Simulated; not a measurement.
Species: C3H4, charge 0, singlet. C3H4 (prop-1-yne, SMILES C#CC).
B3LYP-D3(BJ)/def2-TZVP minimum from the program:
```xyz
7

C     -0.0011    -0.0004     0.2181
C     -0.0068    -0.0029     1.4176
C      0.0060     0.0025    -1.2360
H     -0.0119    -0.0051     2.4795
H      0.0152     1.0232    -1.6237
H      0.8874    -0.5130    -1.6226
H     -0.8790    -0.5002    -1.6311
```
Charge 0, spin multiplicity 1.

Total energies in hartree. UHF or UKS for unpaired electrons; spin-orbit terms are left out. Correlated methods leave the cores frozen. No relativity. For partners of very few electrons the exact lower level stands in for a higher one.

```tsv
species	HF/cc-pVTZ	CCSD(T)/cc-pVTZ	HF/cc-pVQZ	CCSD(T)/cc-pVQZ	CCSD(T)/cc-pVDZ	CCSDT(Q)/cc-pVDZ
1: C3H4 (SMILES C(C)#C)	-115.90848	-116.43512	-115.91599	-116.46867	-116.31489	-116.31674
2: C (triplet)	-37.69157	-37.78076	-37.69331	-37.78654	-37.76038	-37.76071
3: H (doublet)	-0.49981	-0.49981	-0.49995	-0.49995	-0.49928	-0.49928
```

Problem. Work out the enthalpy of formation at 298 K (by atomisation, with harmonic B3LYP-D3(BJ) thermal terms and the atoms' measured values of the G2/97 table; no spin-orbit terms) in kJ/mol: take Hartree-Fock from cc-pVQZ, extrapolate the CCSD(T) correlation energy as X^-3 (X = 3, 4), and add CCSDT(Q) - CCSD(T) in cc-pVDZ. The further terms named in the bracket sum to +1.19452 hartree. 1 hartree = 2625.5 kJ/mol.

Solution. 
Species 1: correlation (64·(-0.55268) - 27·(-0.52664))/37 = -0.57168; step -0.00185; E1 = -115.91599 + (-0.57168) + (-0.00185) = -116.48952
Species 2: correlation (64·(-0.09323) - 27·(-0.08919))/37 = -0.09618; step -0.00033; E2 = -37.69331 + (-0.09618) + (-0.00033) = -37.78982
Species 3: correlation (64·(0.00000) - 27·(0.00000))/37 = 0.00000; step +0.00000; E3 = -0.49995 + (0.00000) + (+0.00000) = -0.49995
+1·E1 -3·E2 -4·E3 +1.19452 = 0.07426 hartree = 195.0 kJ/mol. Measured: 44.4 kcal/mol, 185.8 kJ/mol (Active Thermochemical Tables 1.112 (ions: stationary electron), as tabulated in the package chemicals); atomic spin-orbit terms, which the calculations lack, would raise the computed values. The composite differs from it by +9.1 kJ/mol; core, relativistic and spin-orbit terms are not in it.
